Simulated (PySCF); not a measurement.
Fill in the blanks.

C5H7Cl.
SMILES: `C[C@@]1(C=CC1)Cl`

| property | level | value |
| --- | --- | --- |
| rotational constants A, B, C | PBE0-D3(BJ)/def2-SVP | ? |
| dipole moment | B3LYP/def2-SVPD | 2.32 D |
| HOMO energy | B3LYP/def2-SVPD | -7.39 eV |
| LUMO energy | B3LYP/def2-SVPD | ? |
| lowest singlet excitation | TDDFT B3LYP/def2-SVPD | 6.17 eV (201 nm, f = 0.043) |
| strongest line among the 10 lowest singlet transitions | TDDFT B3LYP/def2-SVPD | S3 at 6.73 eV (184 nm, f = 0.084) |
| lowest triplet excitation (Tamm–Dancoff) | TDA B3LYP/def2-SVPD | 4.22 eV |
| static isotropic polarisability | B3LYP/def2-SVPD | 72.5 au |
| vertical ionisation energy | ΔSCF B3LYP/def2-SVPD | 9.60 eV |
| electronic spatial extent ⟨r²⟩ about the centre of nuclear charge | B3LYP/def2-SVPD | 666 bohr² |
| 13C chemical shifts (computed TMS as zero) by class | GIAO PBE0/pcSseg-1 | ? |
| 1H chemical shifts (computed TMS as zero) by class | GIAO PBE0/pcSseg-1 | 6.40 (1 H), 6.37 (1 H), 3.06 (1 H), 2.73 (1 H), 1.67 (3 H) ppm |
| isotropic shieldings of nuclei other than C and H, by class | GIAO PBE0/pcSseg-1 | ? |

Electronic properties: PySCF, gas phase, density fitting. Geometry: PBE0-D3(BJ)/def2-SVP; no solvent or vibrations. NMR classes are plain means over equivalent atoms (diastereotopic ones count apart unless rotation or inversion swaps them), as if these changed places fast; in this geometry the members of some classes differ.

Q: Give the 13C chemical shifts (computed TMS as zero) by class.

A: 154.1 (1 C), 144.5 (1 C), 72.9 (1 C), 52.0 (1 C), 31.0 (1 C) ppm.

Q: What are the rotational constants A, B, C?

A: 4.485, 2.472, 2.107 GHz.

Q: The isotropic shieldings of nuclei other than C and H, by class?

A: 712 (1 Cl) ppm.

Q: Give the LUMO energy.

A: -0.60 eV.

No computed singlet falls in the visible range (750 to 380 nm, 1.65 to 3.26 eV); S1 lies 2.91 eV above its blue end. The ΔSCF ionisation energy exceeds −ε(HOMO) by 2.21 eV with B3LYP. The polarisability is 10.74 Å³ as a volume (1 au = 0.148185 Å³), or 1.34 au for each of the 54 electrons. The principal polarisabilities are 66.3, 68.0 and 83.0 au; their mean is the isotropic value. With B = h/(8π²I), that is 505.379 GHz u Å² over I, the principal moments of inertia are 112.7, 204.4 and 239.8 u Å² (most abundant isotopes). The dipole matches unit charges of opposite sign 0.48 Å apart (1 e·Å = 4.8032 D).

For the NMR shielding job (PBE0/pcSseg-1), hardware: one thread, Arm Neoverse V1, on a shared host. Cost: 13 s of wall time.
